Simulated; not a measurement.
**CHClN radical: geometry and frequencies at several levels**

Wanted for CHClN radical: geometry and frequencies at several levels. Spin multiplicity 2.

Program: an electronic-structure code. Level of theory: the levels named in each step. These are calculated values, not measurements.

### Step 1. Starting point

Bond lengths: C1–N2 1.151 Å, N2–Cl3 2.049 Å, C1–H4 1.057 Å. Angles: C1–N2–Cl3 129.2°, N2–C1–H4 176.3°.

Coordinates:

```xyz
4

C     1.5005   -1.0120    0.4376
N     0.3880   -0.7501    0.5742
Cl   -0.7335    0.6734   -0.3826
H     2.5258   -1.2034    0.2645
```

### Step 2. A rough first relaxation, PBE-D4/def2-SVP

This run stands in another session on the same molecule. It ended at:

```xyz
4

C     1.6224   -1.0596    0.4404
N     0.5081   -0.7241    0.5082
Cl   -1.1104    0.8707   -0.4388
H     2.6608   -1.3791    0.3838
```

### Step 3. Relaxation, HF/STO-3G

Contents of input.yaml:

```yaml
crystal:
  periodic: [false, false, false]
  atoms:
    - { symbol: C, position_ang: [1.62242305, -1.05957733, 0.44044437] }
    - { symbol: "N", position_ang: [0.50810487, -0.72406623, 0.5082137] }
    - { symbol: Cl, position_ang: [-1.11043923, 0.87065007, -0.43875802] }
    - { symbol: H, position_ang: [2.66080132, -1.37909651, 0.38378994] }
magnetization:
  spin_polarized: true
  initial_magnetization: 1
basis:
  gaussian: { orbitals: STO-3G }
hamiltonian:
  xc: hf
relax:
  f_tol: 0.002
  max_steps: 150
```

The run is started by

```bash
$ dft run input.yaml --threads 2 --pin off --max-ram 5120MiB --backend cpu --events-out ev --progress --plain --runs-dir out
```

What it wrote, shortened:

```text
Warning: RAYON_NUM_THREADS=2 ignored (pool sized by the plan → 2); use --threads N
[...]
Functional definition: HF
[...]
266 factors; integrals over basis functions are off by at most 8.8e-6 eV
[...]
mean field -14863.22877017 eV, -546.2135826454 hartree, gradient 2.1e-5 eV, S^2 0.867661; 4 other end points of the search recorded, 0 dependent functions left out
[...]
reference -14863.22877017 eV, -546.2135826454 hartree; 16, 15 occupied and 4, 5 virtual orbitals, 266 factors
relax step   1: F+E_penalty+E_count = -14863.22877017 eV  Δ(F+E_penalty+E_count) = +0.000e0 eV  max|allowed force component| = 8.554e-1 eV/Å  Δτ_max = 0.0000 Å  (311 SCF iters, accepted)
[...]
relax step   5: F+E_penalty+E_count = -14863.37234958 eV  Δ(F+E_penalty+E_count) = -2.881e-3 eV  max|allowed force component| = 5.909e-2 eV/Å  Δτ_max = 0.0825 Å  (121 SCF iters, accepted)
[...]
relax step   9: F+E_penalty+E_count = -14863.37592426 eV  Δ(F+E_penalty+E_count) = -6.809e-4 eV  max|allowed force component| = 2.211e-1 eV/Å  Δτ_max = 0.0678 Å  (117 SCF iters, accepted)
[...]
relax step  13: F+E_penalty+E_count = -14863.37950051 eV  Δ(F+E_penalty+E_count) = -1.272e-4 eV  max|allowed force component| = 2.210e-1 eV/Å  Δτ_max = 0.1016 Å  (63 SCF iters, accepted)
[...]
relax step  17: F+E_penalty+E_count = -14863.38043128 eV  Δ(F+E_penalty+E_count) = -2.267e-5 eV  max|allowed force component| = 6.821e-3 eV/Å  Δτ_max = 0.0093 Å  (66 SCF iters, accepted)
[...]
relax step  18: F+E_penalty+E_count = -14863.38045843 eV  Δ(F+E_penalty+E_count) = -2.716e-5 eV  max|allowed force component| = 9.298e-3 eV/Å  Δτ_max = 0.0253 Å  (66 SCF iters, accepted)
[...]
relax step  19: F+E_penalty+E_count = -14863.38046047 eV  Δ(F+E_penalty+E_count) = -2.039e-6 eV  max|allowed force component| = 8.084e-4 eV/Å  Δτ_max = 0.0040 Å  (64 SCF iters, accepted)
266 factors; integrals over basis functions are off by at most 5.1e-6 eV
[...]
mean field -14863.38046047 eV, -546.2191571613 hartree, gradient 2.9e-6 eV, S^2 0.782026; 9 other end points of the search recorded, 0 dependent functions left out
[...]
reference -14863.38046047 eV, -546.2191571613 hartree; 16, 15 occupied and 4, 5 virtual orbitals, 266 factors
Total energy: -14863.38046047 eV, -546.2191571613 hartree
Atom 0 at     1.804259    -1.135070     0.448968 Å, force    -0.000706     0.000516    -0.000242 eV/Å
Atom 1 at     0.851345    -0.529199     0.205820 Å, force     0.000797    -0.000540     0.000234 eV/Å
Atom 2 at    -1.662033     1.068686    -0.435381 Å, force     0.000047    -0.000029     0.000012 eV/Å
Atom 3 at     2.687319    -1.696508     0.674284 Å, force    -0.000138     0.000053    -0.000003 eV/Å
Dipole moment:     0.450832    -0.286637     0.115033 e Å
```

Run time: 32 s. Hardware: 2 threads of Intel Xeon at 2.50GHz (Skylake/Cascade Lake), shared host; peak memory 0.11 GiB.

Relaxation path:

```csv
step,energy from step 1 (eV),largest force component (eV/Å)
1,0.0000,0.8554
2,-0.1130,0.5287
3,-0.1307,0.2754
4,-0.1407,0.0424
5,-0.1436,0.0591
6,-0.1449,0.0300
7,-0.1457,0.1387
8,-0.1465,0.1584
9,-0.1472,0.2211
10,-0.1486,0.1266
11,-0.1500,0.0784
12,-0.1506,0.0955
13,-0.1507,0.2210
14,-0.1513,0.1116
15,-0.1514,0.1730
16,-0.1516,0.0123
17,-0.1517,0.0068
18,-0.1517,0.0093
19,-0.1517,0.0008
```

Step 1 is the start.

Before: Bond lengths: C1–N2 1.166 Å, C1–H4 1.088 Å. Angles: N2–C1–H4 179.5°.

After: Bond lengths: C1–N2 1.155 Å, C1–H4 1.070 Å. Angles: N2–C1–H4 180.0°.

### Step 4. Frequencies, HF/STO-3G

Contents of input.yaml:

```yaml
crystal:
  periodic: [false, false, false]
  atoms:
    - { symbol: C, position_ang: [1.80425886, -1.13507009, 0.44896814] }
    - { symbol: "N", position_ang: [0.85134539, -0.52919862, 0.20581957] }
    - { symbol: Cl, position_ang: [-1.66203321, 1.06868633, -0.4353814] }
    - { symbol: H, position_ang: [2.68731896, -1.69650762, 0.67428368] }
magnetization:
  spin_polarized: true
  initial_magnetization: 1
basis:
  gaussian: { orbitals: STO-3G }
hamiltonian:
  xc: hf
phonons: {}
```

The run is started by

```bash
$ dft run input.yaml --threads 2 --pin off --max-ram 5120MiB --backend cpu --events-out ev --progress --plain --runs-dir out
```

What it wrote, shortened:

```text
Warning: RAYON_NUM_THREADS=2 ignored (pool sized by the plan → 2); use --threads N
[...]
[... 1 set-up line as earlier in the session ...]
[...]
263 factors; integrals over basis functions are off by at most 5.1e-6 eV
[...]
mean field -14863.38045136 eV, -546.2191568264 hartree, gradient 9.0e-7 eV, S^2 0.782026; 7 other end points of the search recorded, 0 dependent functions left out
[...]
reference -14863.38045136 eV, -546.2191568264 hartree; 16, 15 occupied and 4, 5 virtual orbitals, 263 factors
[...]
263 factors; integrals over basis functions are off by at most 5.1e-6 eV
mean field -14863.38042370 eV, -546.2191558099 hartree, gradient 4.4e-6 eV, S^2 0.782058; 0 other end points of the search recorded, 0 dependent functions left out
[...]
reference -14863.38042370 eV, -546.2191558099 hartree; 16, 15 occupied and 4, 5 virtual orbitals, 263 factors
[...]
263 factors; integrals over basis functions are off by at most 5.1e-6 eV
[...]
reference -14863.38029562 eV, -546.2191511031 hartree; 16, 15 occupied and 4, 5 virtual orbitals, 263 factors
[...]
263 factors; integrals over basis functions are off by at most 5.1e-6 eV
mean field -14863.38029503 eV, -546.2191510814 hartree, gradient 4.3e-6 eV, S^2 0.782088; 0 other end points of the search recorded, 0 dependent functions left out
[...]
reference -14863.38029503 eV, -546.2191510814 hartree; 16, 15 occupied and 4, 5 virtual orbitals, 263 factors
Total energy: -14863.38045136 eV, -546.2191568264 hartree
Atom 0 at     1.804259    -1.135070     0.448968 Å, force    -0.000706     0.000517    -0.000243 eV/Å
Atom 1 at     0.851345    -0.529199     0.205820 Å, force     0.000821    -0.000556     0.000241 eV/Å
Atom 2 at    -1.662033     1.068686    -0.435381 Å, force     0.000023    -0.000014     0.000005 eV/Å
Atom 3 at     2.687319    -1.696508     0.674284 Å, force    -0.000138     0.000053    -0.000003 eV/Å
Dipole moment:     0.450832    -0.286637     0.115033 e Å
Vibrations: 40.45 40.45 67.63 936.08 936.08 1752.80 3857.71 cm⁻¹, zero-point energy 0.473075 eV
```

Wall time 13 s (2 threads of Intel Xeon at 2.50GHz (Skylake/Cascade Lake), shared host); peak memory 0.083 GiB.

Harmonic frequencies (cm⁻¹; negative: imaginary): 40, 40, 68, 936, 936, 1753, 3858.

### Step 5. Relaxation, HF/6-31G*

Contents of input.yaml:

```yaml
crystal:
  periodic: [false, false, false]
  atoms:
    - { symbol: C, position_ang: [1.62242305, -1.05957733, 0.44044437] }
    - { symbol: "N", position_ang: [0.50810487, -0.72406623, 0.5082137] }
    - { symbol: Cl, position_ang: [-1.11043923, 0.87065007, -0.43875802] }
    - { symbol: H, position_ang: [2.66080132, -1.37909651, 0.38378994] }
magnetization:
  spin_polarized: true
  initial_magnetization: 1
basis:
  gaussian: { orbitals: "6-31G*" }
hamiltonian:
  xc: hf
relax:
  f_tol: 0.002
  max_steps: 150
```

The run is started by

```bash
$ dft run input.yaml --threads 2 --pin off --max-ram 5120MiB --backend cpu --events-out ev --progress --plain --runs-dir out
```

What it wrote, shortened:

```text
Warning: RAYON_NUM_THREADS=2 ignored (pool sized by the plan → 2); use --threads N
[...]
[... 1 set-up line as earlier in the session ...]
[...]
540 factors; integrals over basis functions are off by at most 2.9e-4 eV
[...]
mean field -15029.19521541 eV, -552.3127370119 hartree, gradient 9.2e-6 eV, S^2 0.757717; 3 other end points of the search recorded, 0 dependent functions left out
[...]
reference -15029.19521541 eV, -552.3127370119 hartree; 16, 15 occupied and 35, 36 virtual orbitals, 540 factors
relax step   1: F+E_penalty+E_count = -15029.19521541 eV  Δ(F+E_penalty+E_count) = +0.000e0 eV  max|allowed force component| = 5.125e0 eV/Å  Δτ_max = 0.0000 Å  (197 SCF iters, accepted)
[...]
relax step   5: F+E_penalty+E_count = -15029.52956698 eV  Δ(F+E_penalty+E_count) = -6.007e-3 eV  max|allowed force component| = 1.641e-1 eV/Å  Δτ_max = 0.1073 Å  (51 SCF iters, accepted)
[...]
relax step  19: F+E_penalty+E_count = -15029.53517025 eV  Δ(F+E_penalty+E_count) = -1.481e-6 eV  max|allowed force component| = 1.509e-3 eV/Å  Δτ_max = 0.0006 Å  (67 SCF iters, accepted)
540 factors; integrals over basis functions are off by at most 2.3e-4 eV
[...]
mean field -15029.53517025 eV, -552.3252301220 hartree, gradient 2.0e-7 eV, S^2 0.755245; 4 other end points of the search recorded, 0 dependent functions left out
[...]
reference -15029.53517025 eV, -552.3252301220 hartree; 16, 15 occupied and 35, 36 virtual orbitals, 540 factors
Total energy: -15029.53517025 eV, -552.3252301220 hartree
Atom 0 at     1.835579    -1.158884     0.460644 Å, force    -0.000014    -0.000181     0.000176 eV/Å
Atom 1 at     0.903695    -0.562991     0.219657 Å, force     0.001509    -0.000855     0.000286 eV/Å
Atom 2 at    -1.765875     1.146254    -0.472777 Å, force    -0.000035     0.000015    -0.000002 eV/Å
Atom 3 at     2.707491    -1.716469     0.686165 Å, force    -0.001460     0.001021    -0.000460 eV/Å
Dipole moment:     0.598400    -0.382691     0.154791 e Å
```

Run time: 48 s. Hardware: 2 threads of Intel Xeon at 2.50GHz (Skylake/Cascade Lake), shared host; peak memory 0.12 GiB.

Relaxation path:

| step | energy from step 1 (eV) | largest force component (eV/Å) |
| --- | --- | --- |
| 1 | 0.0000 | 5.1247 |
| 2 | -0.2739 | 1.3857 |
| 3 | -0.3110 | 0.1595 |
| 4 | -0.3283 | 0.2477 |
| 5 | -0.3344 | 0.1641 |
| 6 | -0.2967 | 3.3144 |
| 7 | -0.3354 | 0.0479 |
| 8 | -0.3363 | 0.5375 |
| 9 | -0.3377 | 0.4103 |
| 10 | -0.3394 | 0.0174 |
| 11 | -0.3396 | 0.0301 |
| 12 | -0.3390 | 0.3865 |
| 13 | -0.3397 | 0.0666 |
| 14 | -0.3398 | 0.1083 |
| 15 | -0.3399 | 0.0396 |
| 16 | -0.3399 | 0.0009 |
| 17 | -0.3399 | 0.0105 |
| 18 | -0.3400 | 0.0161 |
| 19 | -0.3400 | 0.0015 |

Step 1 is the start. Steps 6, 12 were tried and not accepted.

Before: Bond lengths: C1–N2 1.166 Å, C1–H4 1.088 Å. Angles: N2–C1–H4 179.5°.

After: Bond lengths: C1–N2 1.132 Å, C1–H4 1.059 Å. Angles: N2–C1–H4 180.0°.

### Step 6. Frequencies, HF/6-31G*

Contents of input.yaml:

```yaml
crystal:
  periodic: [false, false, false]
  atoms:
    - { symbol: C, position_ang: [1.8355793, -1.15888438, 0.4606444] }
    - { symbol: "N", position_ang: [0.90369465, -0.56299139, 0.21965723] }
    - { symbol: Cl, position_ang: [-1.76587521, 1.14625437, -0.47277701] }
    - { symbol: H, position_ang: [2.70749127, -1.7164686, 0.68616537] }
magnetization:
  spin_polarized: true
  initial_magnetization: 1
basis:
  gaussian: { orbitals: "6-31G*" }
hamiltonian:
  xc: hf
phonons: {}
```

The run is started by

```bash
$ dft run input.yaml --threads 2 --pin off --max-ram 5120MiB --backend cpu --events-out ev --progress --plain --runs-dir out
```

What it wrote, shortened:

```text
Warning: RAYON_NUM_THREADS=2 ignored (pool sized by the plan → 2); use --threads N
[...]
[... 1 set-up line as earlier in the session ...]
[...]
539 factors; integrals over basis functions are off by at most 2.3e-4 eV
[...]
mean field -15029.53517363 eV, -552.3252302462 hartree, gradient 9.5e-6 eV, S^2 0.755245; 3 other end points of the search recorded, 0 dependent functions left out
[...]
reference -15029.53517363 eV, -552.3252302462 hartree; 16, 15 occupied and 35, 36 virtual orbitals, 539 factors
[...]
539 factors; integrals over basis functions are off by at most 2.3e-4 eV
[...]
mean field -15029.53497925 eV, -552.3252231027 hartree, gradient 1.5e-6 eV, S^2 0.755241; 0 other end points of the search recorded, 0 dependent functions left out
[...]
reference -15029.53497925 eV, -552.3252231027 hartree; 16, 15 occupied and 35, 36 virtual orbitals, 539 factors
[...]
539 factors; integrals over basis functions are off by at most 2.3e-4 eV
[...]
reference -15029.53511693 eV, -552.3252281624 hartree; 16, 15 occupied and 35, 36 virtual orbitals, 539 factors
[...]
539 factors; integrals over basis functions are off by at most 2.3e-4 eV
[...]
mean field -15029.53512222 eV, -552.3252283568 hartree, gradient 2.3e-6 eV, S^2 0.755245; 0 other end points of the search recorded, 0 dependent functions left out
[...]
reference -15029.53512222 eV, -552.3252283568 hartree; 16, 15 occupied and 35, 36 virtual orbitals, 539 factors
Total energy: -15029.53517363 eV, -552.3252302462 hartree
Atom 0 at     1.835579    -1.158884     0.460644 Å, force    -0.000014    -0.000181     0.000176 eV/Å
Atom 1 at     0.903695    -0.562991     0.219657 Å, force     0.001516    -0.000859     0.000288 eV/Å
Atom 2 at    -1.765875     1.146254    -0.472777 Å, force    -0.000042     0.000020    -0.000004 eV/Å
Atom 3 at     2.707491    -1.716469     0.686165 Å, force    -0.001460     0.001021    -0.000460 eV/Å
Dipole moment:     0.598400    -0.382692     0.154791 e Å
Vibrations: 36.54 36.70 60.92 892.77 892.77 2440.87 3677.84 cm⁻¹, zero-point energy 0.498318 eV
```

Run time: 26 s. Hardware: 2 threads of Intel Xeon at 2.50GHz (Skylake/Cascade Lake), shared host; peak memory 0.11 GiB.

Harmonic frequencies (cm⁻¹; negative: imaginary): 37, 37, 61, 893, 893, 2441, 3678.

### Step 7. Relaxation, LDA/def2-SVP

Contents of input.yaml:

```yaml
crystal:
  periodic: [false, false, false]
  atoms:
    - { symbol: C, position_ang: [1.62242305, -1.05957733, 0.44044437] }
    - { symbol: "N", position_ang: [0.50810487, -0.72406623, 0.5082137] }
    - { symbol: Cl, position_ang: [-1.11043923, 0.87065007, -0.43875802] }
    - { symbol: H, position_ang: [2.66080132, -1.37909651, 0.38378994] }
magnetization:
  spin_polarized: true
  initial_magnetization: 1
basis:
  gaussian: { orbitals: def2-SVP }
hamiltonian:
  xc: lda
relax:
  f_tol: 0.002
  max_steps: 150
```

The run is started by

```bash
$ dft run input.yaml --threads 2 --pin off --max-ram 5120MiB --backend cpu --events-out ev --progress --plain --runs-dir out
```

What it wrote, shortened:

```text
Warning: RAYON_NUM_THREADS=2 ignored (pool sized by the plan → 2); use --threads N
[...]
Functional definition: SPW92
[...]
583 factors; their error is unknown
[...]
mean field -14994.47627629 eV, -551.0368395326 hartree, gradient 5.6e-5 eV, S^2 0.750908; 6 other end points of the search recorded, 0 dependent functions left out
[...]
reference -14994.47629675 eV, -551.0368402844 hartree; 16, 15 occupied and 35, 36 virtual orbitals, 583 factors
relax step   1: F+E_penalty+E_count = -14994.47627629 eV  Δ(F+E_penalty+E_count) = +0.000e0 eV  max|allowed force component| = 7.762e-1 eV/Å  Δτ_max = 0.0000 Å  (162 SCF iters, accepted)
[...]
relax step   6: F+E_penalty+E_count = -14994.52374324 eV  Δ(F+E_penalty+E_count) = -6.145e-5 eV  max|allowed force component| = 8.444e-3 eV/Å  Δτ_max = 0.0069 Å  (32 SCF iters, accepted)
[...]
relax step   7: F+E_penalty+E_count = -14994.52375819 eV  Δ(F+E_penalty+E_count) = -1.494e-5 eV  max|allowed force component| = 6.203e-4 eV/Å  Δτ_max = 0.0018 Å  (22 SCF iters, accepted)
583 factors; their error is unknown
[...]
mean field -14994.52375819 eV, -551.0385844601 hartree, gradient 8.1e-5 eV, S^2 0.750972; 5 other end points of the search recorded, 0 dependent functions left out
[...]
reference -14994.52377828 eV, -551.0385851987 hartree; 16, 15 occupied and 35, 36 virtual orbitals, 583 factors
Total energy: -14994.52377828 eV, -551.0385851987 hartree
Atom 0 at     1.568073    -1.032462     0.433600 Å, force     0.000039     0.000308    -0.000304 eV/Å
Atom 1 at     0.453134    -0.714031     0.517708 Å, force     0.000620    -0.000604     0.000356 eV/Å
Atom 2 at    -0.955876     0.780488    -0.406975 Å, force    -0.000101     0.000217    -0.000170 eV/Å
Atom 3 at     2.615558    -1.326084     0.349356 Å, force    -0.000558     0.000078     0.000119 eV/Å
Dipole moment:     0.800566    -0.373492     0.076350 e Å
```

Run time: 11 s. Hardware: 2 threads of Intel Xeon at 2.50GHz (Skylake/Cascade Lake), shared host; peak memory 0.14 GiB.

Step by step:

```
step  energy from step 1 (eV)  largest force component (eV/Å)
   1                   0.0000                          0.7762
   2                  -0.0418                          0.2467
   3                  -0.0461                          0.0805
   4                  -0.0467                          0.0140
   5                  -0.0474                          0.0493
   6                  -0.0475                          0.0084
   7                  -0.0475                          0.0006
```

Step 1 is the start.

Before: Bond lengths: C1–N2 1.166 Å, C1–H4 1.088 Å. Angles: N2–C1–H4 179.5°.

After: Bond lengths: C1–N2 1.163 Å, C1–H4 1.091 Å. Angles: N2–C1–H4 179.6°.

### Step 8. Frequencies, LDA/def2-SVP

Contents of input.yaml:

```yaml
crystal:
  periodic: [false, false, false]
  atoms:
    - { symbol: C, position_ang: [1.56807343, -1.03246232, 0.43360048] }
    - { symbol: "N", position_ang: [0.45313446, -0.71403117, 0.51770789] }
    - { symbol: Cl, position_ang: [-0.95587598, 0.78048784, -0.40697482] }
    - { symbol: H, position_ang: [2.6155581, -1.32608435, 0.34935643] }
magnetization:
  spin_polarized: true
  initial_magnetization: 1
basis:
  gaussian: { orbitals: def2-SVP }
hamiltonian:
  xc: lda
phonons: {}
```

The run is started by

```bash
$ dft run input.yaml --threads 2 --pin off --max-ram 5120MiB --backend cpu --events-out ev --progress --plain --runs-dir out
```

What it wrote, shortened:

```text
Warning: RAYON_NUM_THREADS=2 ignored (pool sized by the plan → 2); use --threads N
[...]
[... 1 set-up line as earlier in the session ...]
[...]
583 factors; their error is unknown
[...]
mean field -14994.52375668 eV, -551.0385844046 hartree, gradient 3.0e-5 eV, S^2 0.750972; 4 other end points of the search recorded, 0 dependent functions left out
[...]
reference -14994.52377678 eV, -551.0385851433 hartree; 16, 15 occupied and 35, 36 virtual orbitals, 583 factors
[...]
583 factors; their error is unknown
mean field -14994.52373082 eV, -551.0385834546 hartree, gradient 2.9e-6 eV, S^2 0.750970; 0 other end points of the search recorded, 0 dependent functions left out
[...]
reference -14994.52375093 eV, -551.0385841933 hartree; 16, 15 occupied and 35, 36 virtual orbitals, 583 factors
[...]
583 factors; their error is unknown
[...]
reference -14994.52371706 eV, -551.0385829487 hartree; 16, 15 occupied and 35, 36 virtual orbitals, 583 factors
[...]
583 factors; their error is unknown
mean field -14994.52369881 eV, -551.0385822779 hartree, gradient 1.7e-6 eV, S^2 0.750972; 0 other end points of the search recorded, 0 dependent functions left out
[...]
reference -14994.52371891 eV, -551.0385830167 hartree; 16, 15 occupied and 35, 36 virtual orbitals, 583 factors
Total energy: -14994.52377678 eV, -551.0385851433 hartree
Atom 0 at     1.568073    -1.032462     0.433600 Å, force     0.000021     0.000292    -0.000282 eV/Å
Atom 1 at     0.453134    -0.714031     0.517708 Å, force     0.000623    -0.000579     0.000332 eV/Å
Atom 2 at    -0.955876     0.780488    -0.406975 Å, force    -0.000089     0.000209    -0.000167 eV/Å
Atom 3 at     2.615558    -1.326084     0.349356 Å, force    -0.000555     0.000079     0.000117 eV/Å
Dipole moment:     0.800566    -0.373493     0.076350 e Å
Vibrations: 123.19 267.91 675.01 720.91 2135.75 3359.76 cm⁻¹, zero-point energy 0.451459 eV
```

Run time: 11 s. Hardware: 2 threads of Intel Xeon at 2.50GHz (Skylake/Cascade Lake), shared host; peak memory 0.11 GiB.

Harmonic frequencies (cm⁻¹; negative: imaginary): 123, 268, 675, 721, 2136, 3360.

(Continued in part 2 of 2.)
